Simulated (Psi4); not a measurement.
# CHClF2 (difluorochloromethane) at M06-L/6-311+G(d,p)

What is the vertical ionisation energy of CHClF2 (difluorochloromethane) at M06-L/6-311+G**? 

The calculation is run with Psi4 1.11.

2 further runs of the same task are left out: 2 set aside as unsound or not needed.

**1. The structure to begin with**

CHClF2 has 5 atoms, charge 0, and is taken as a singlet. As SMILES, `FC(F)Cl`. The coordinates come from a PBE0-D4/def2-TZVP relaxation.

Bond lengths: F1–C2 1.334 Å, C2–F3 1.334 Å, C2–Cl4 1.763 Å, C2–H5 1.090 Å. Angles: F1–C2–F3 108.3°, F1–C2–Cl4 109.7°, F3–C2–Cl4 109.7°, F1–C2–H5 110.0°, F3–C2–H5 110.0°, Cl4–C2–H5 109.0°.

**2. Energy and forces at M06-L/6-311+G(d,p)**

chclf2.in reads:

```
memory 1.6 GB

molecule mol {
  0 1
  F      0.07351035    -1.07355341     2.30981224
  C      0.20673604     0.04459754     0.05347925
  F      1.59530679    -1.40954672    -1.46812823
  Cl    -2.85537617     0.39476379    -1.21093650
  H      1.07449827     1.90446599     0.23772755
  units au
  symmetry c1
}

set reference rks
set puream true
set e_convergence 1e-09
set d_convergence 1e-08
set scf_type pk
set dft_radial_points 99
set dft_spherical_points 590

energy_value, wavefunction = gradient("m06-l/6-311+G**", return_wfn=True)
```

The run is started by

```sh
$ psi4 chclf2.in chclf2.out -n 1
```

chclf2.out:

```text
[...]
  Running in c1 symmetry.
[...]
  Nuclear repulsion =  168.406745107475018
[...]
  Multiplicity = 1
[...]
  Nalpha       = 21
  Nbeta        = 21
[...]
    Number of basis functions: 102
[...]
   @RKS iter   1:  -698.56339504431185   -1.27299e-01   4.39355e-03 ADIIS/DIIS
[...]
   @RKS iter  12:  -698.62826475954000   -2.61480e-12   3.21589e-09 DIIS
[...]
    Orbital Energies [Eh]
    ---------------------
    Doubly Occupied:
       1A   -101.209254     2A    -24.552889     3A    -24.552846
       4A    -10.286946     5A     -9.429334     6A     -7.140105
       7A     -7.128619     8A     -7.128507     9A     -1.284691
      10A     -1.225244    11A     -0.849976    12A     -0.673374
      13A     -0.557946    14A     -0.557036    15A     -0.517125
      16A     -0.419882    17A     -0.415136    18A     -0.397774
      19A     -0.352515    20A     -0.312365    21A     -0.310787
[...]
  @RKS Final Energy:  -698.62826475954000
   => Energetics <=
    Nuclear Repulsion Energy =            168.4067451074750181
    One-Electron Energy =               -1300.4911778448220048
    Two-Electron Energy =                 488.4426399341408569
    DFT Exchange-Correlation Energy =     -54.9864719563337943
    Empirical Dispersion Energy =           0.0000000000000000
    VV10 Nonlocal Energy =                  0.0000000000000000
    Total Energy =                       -698.6282647595400022
[...]
 Multipole Moments:
 ------------------------------------------------------------------------------------
     Multipole            Electronic (a.u.)      Nuclear  (a.u.)        Total (a.u.)
 ------------------------------------------------------------------------------------
 L = 1.  Multiply by 2.5417464519 to convert [e a0] to [Debye]
 Dipole X            :         -0.1519076            0.3419783            0.1900707
 Dipole Y            :         -1.1081583            1.6382840            0.5301257
 Dipole Z            :          0.0371585           -0.0079884            0.0291701
 Magnitude           :                                                    0.5639247
[...]
  -Total Gradient:
     Atom            X                  Y                   Z
    ------   -----------------  -----------------  -----------------
       1       -0.000176724295     0.002235829216    -0.004390129304
       2       -0.000528390843    -0.003371023276     0.000021630866
       3       -0.003041569900     0.002893910491     0.002692676966
       4        0.004554459931    -0.000650073392     0.001898163319
       5       -0.000777340099    -0.001135618457    -0.000207654604
[...]
```

It took 47 s on 1 thread of Intel Xeon Platinum 8259CL at 2.50GHz (Skylake/Cascade Lake), shared host; peak memory 0.71 GiB.

**3. The doublet cation: the energy at UM06-L/6-311+G(d,p)**

chclf2.xyz reads:

```xyz
5
CHClF2
F      0.038900    -0.568100     1.222300
C      0.109400     0.023600     0.028300
F      0.844200    -0.745900    -0.776900
Cl    -1.511000     0.208900    -0.640800
H      0.568600     1.007800     0.125800
```

job.py reads:

```python
import psi4

psi4.set_memory(1600000000)
psi4.set_num_threads(1)
psi4.set_output_file('output.dat', False)

with open('chclf2.xyz') as f:
    atoms = ''.join(f.readlines()[2:])
geom = psi4.geometry('1 2\n' + atoms + 'symmetry c1\nno_reorient\nno_com')

psi4.set_options({
    'basis': '6-311+G**',
    'reference': 'uks',
    'puream': True,
    'e_convergence': 1e-09,
    'd_convergence': 1e-08,
    'scf_type': 'pk',
    'dft_radial_points': 99,
    'dft_spherical_points': 590,
    'maxiter': 100,
})

result = psi4.energy('m06-l', molecule=geom)
print('E =', round(result, 9))
```

The run is started by

```sh
$ python job.py
```

output.dat:

```text
[...]
  Running in c1 symmetry.
[...]
  Nuclear repulsion =  168.406744960820134
[...]
  Multiplicity = 2
[...]
  Nalpha       = 21
  Nbeta        = 20
[...]
    Number of basis functions: 102
[...]
   @UKS iter   1:  -698.07494285831729    3.61153e-01   4.64376e-03 ADIIS/DIIS
[...]
   @UKS iter  15:  -698.17426010500799   -3.75167e-12   4.24178e-09 DIIS
[...]
   @S^2 Observed:                7.530293874E-01
[...]
    Orbital Energies [Eh]
    ---------------------
    Alpha Occupied:
       1A   -101.582252     2A    -24.809270     3A    -24.809235
       4A    -10.563294     5A     -9.794613     6A     -7.510592
       7A     -7.500457     8A     -7.489749     9A     -1.537210
      10A     -1.475605    11A     -1.186793    12A     -0.949663
      13A     -0.823463    14A     -0.806706    15A     -0.801699
      16A     -0.681816    17A     -0.672558    18A     -0.653820
      19A     -0.644516    20A     -0.623530    21A     -0.618329
    Alpha Virtual:
      22A     -0.307544    23A     -0.193641    24A     -0.188876
      25A     -0.157154    26A     -0.136867    27A     -0.101315
[...]
  @UKS Final Energy:  -698.17426010500799
   => Energetics <=
    Nuclear Repulsion Energy =            168.4067449608201343
    One-Electron Energy =               -1288.1812520288049200
    Two-Electron Energy =                 476.2065855822158937
    DFT Exchange-Correlation Energy =     -54.6063386192390183
    Empirical Dispersion Energy =           0.0000000000000000
    VV10 Nonlocal Energy =                  0.0000000000000000
    Total Energy =                       -698.1742601050079884
[...]
 Multipole Moments:
 ------------------------------------------------------------------------------------
     Multipole            Electronic (a.u.)      Nuclear  (a.u.)        Total (a.u.)
 ------------------------------------------------------------------------------------
 L = 1.  Multiply by 2.5417464519 to convert [e a0] to [Debye]
 Dipole X            :         29.8886867          -31.2071262           -1.3184395
 Dipole Y            :         14.1614872          -13.4648656            0.6966216
 Dipole Z            :         11.8332507          -12.4521613           -0.6189106
 Magnitude           :                                                    1.6145014
[...]
```

The script printed:

```text
E = -698.174260105
```

Wall time 67 s (1 thread of Intel Xeon Platinum 8259CL at 2.50GHz (Skylake/Cascade Lake), shared host); peak memory 0.7 GiB.

**4. Summary of results**

At M06-L/6-311+G**:

| quantity | value |
| --- | --- |
| singlet CHClF2: total energy | -698.62826 Eh |
| singlet CHClF2: dipole moment | 1.43 D |
| singlet CHClF2: HOMO energy | -8.46 eV |
| singlet CHClF2: LUMO energy | -0.54 eV |
| singlet CHClF2: HOMO–LUMO gap | 7.92 eV |
| singlet CHClF2: largest force on an atom | 0.256 eV/Å |
| doublet cation: total energy | -698.17426 Eh |
| doublet cation: HOMO energy (highest over α and β) | -16.39 eV |
| doublet cation: LUMO energy (lowest over α and β) | -16.05 eV |
| doublet cation: ⟨S²⟩ | 0.753 |
| vertical ionisation energy (to the doublet cation) | 12.354 eV |

**Reading.** The vertical ionisation energy comes to 12.35 eV (1192 kJ/mol). The largest force (singlet CHClF2) is 0.26 eV/Å: the shape isn't a stationary point for this species at this level. The negative HOMO energy of the first species, 8.46 eV, lies 3.90 eV below that difference.
